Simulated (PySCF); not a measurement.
# BH3Cl− (SMILES [BH3-]Cl) at wB97X-V/STO-6G

Aim: the vertical ionisation energy of BH3Cl− at wB97X-V/STO-6G, from 2 runs. Input form: a Python script.

The calculation is run with PySCF 2.14.0.

9 further runs of the same task are left out: 1 that didn't finish, 8 set aside as unsound or not needed.

## (1) Starting point

BH3Cl− has 5 atoms, charge -1, and is taken as a singlet. SMILES: `[BH3-]Cl`. The shape is that of a GFN2-xTB optimisation.

Bond lengths: B1–Cl2 1.873 Å, B1–H3 1.208 Å, B1–H4 1.208 Å, B1–H5 1.208 Å. Angles: Cl2–B1–H3 106.7°, Cl2–B1–H4 106.7°, Cl2–B1–H5 106.7°, H3–B1–H4 112.0°, H3–B1–H5 112.2°, H4–B1–H5 112.1°.

## (2) The energy at wB97X-V/STO-6G

The input, job.py:

```python
from pyscf import gto, dft

molecule = gto.M(
    atom='''
B      0.082390    -0.047870     0.135930
Cl    -0.845860     0.496450    -1.396970
H      1.223080    -0.254620    -0.203070
H     -0.460100    -1.051350     0.532730
H      0.000500     0.857390     0.931390
''',
    verbose=3,
    max_memory=1860,
    charge=-1,
    basis='sto-6g',
)

mf = dft.RKS(molecule)
mf.xc = 'wb97x-v'
mf.nlcgrids.level = 1
mf.conv_tol = 1e-10
mf.grids.level = 5
mf.kernel()
if not mf.converged:
    mf = mf.newton().run(mf.mo_coeff, mf.mo_occ)

e_final = mf.e_tot
print('E(%s) = %.9f' % ('WB97X-V', e_final))
```

The run is started by

```console
$ OMP_NUM_THREADS=1 python job.py
```

The log of the run:

```text
converged SCF energy = -485.15531633815
E(WB97X-V) = -485.155316338
```

Run time: 15 s. Hardware: 1 thread of Arm Neoverse V1, shared host; peak memory 0.19 GiB.

## (3) Doublet neutral BH3Cl, same level

job.py, as its differences from that of step 2:

```diff
@@ -2,3 +2,3 @@
 
-molecule = gto.M(
+mol = gto.M(
     atom='''
@@ -10,10 +10,9 @@
 ''',
+    basis='sto-6g',
     verbose=3,
     max_memory=1860,
-    charge=-1,
-    basis='sto-6g',
+    spin=1,
 )
 
-mf = dft.RKS(molecule)
-mf.xc = 'wb97x-v'
+mf = dft.UKS(mol, xc='wb97x-v')
 mf.nlcgrids.level = 1
```

The run is started by

```console
$ OMP_NUM_THREADS=1 python job.py
```

The log of the run:

```text
WARN: HOMO -0.322247489533581 >= LUMO -0.32224748953358

converged SCF energy = -485.073845857415  <S^2> = 0.75183915  2S+1 = 2.0018383
E(WB97X-V) = -485.073845857
```

Run time: 57 s. Hardware: 1 thread of Arm Neoverse V1, shared host; peak memory 0.19 GiB.

## (4) Outcome

Level: wB97X-V/STO-6G.

| quantity | value |
| --- | --- |
| singlet BH3Cl−: total energy | -485.15532 Eh |
| singlet BH3Cl−: HOMO energy | -1.04 eV |
| singlet BH3Cl−: LUMO energy | 18.00 eV |
| singlet BH3Cl−: HOMO–LUMO gap (to an unbound level, set by the basis) | 19.05 eV |
| doublet neutral BH3Cl: total energy | -485.07385 Eh |
| doublet neutral BH3Cl: dipole moment | 0.68 D |
| doublet neutral BH3Cl: HOMO energy (highest over α and β) | -9.82 eV |
| doublet neutral BH3Cl: LUMO energy (lowest over α and β) | -3.30 eV |
| doublet neutral BH3Cl: ⟨S²⟩ | 0.752 |
| vertical detachment energy (to the doublet neutral) | 2.217 eV |

What this shows: Removing an electron at fixed nuclei costs 2.22 eV (51 kcal/mol). The negative HOMO energy of the first species, 1.04 eV, lies 1.17 eV below that difference. In a minimal basis such a difference can be off by several eV, whatever the method.
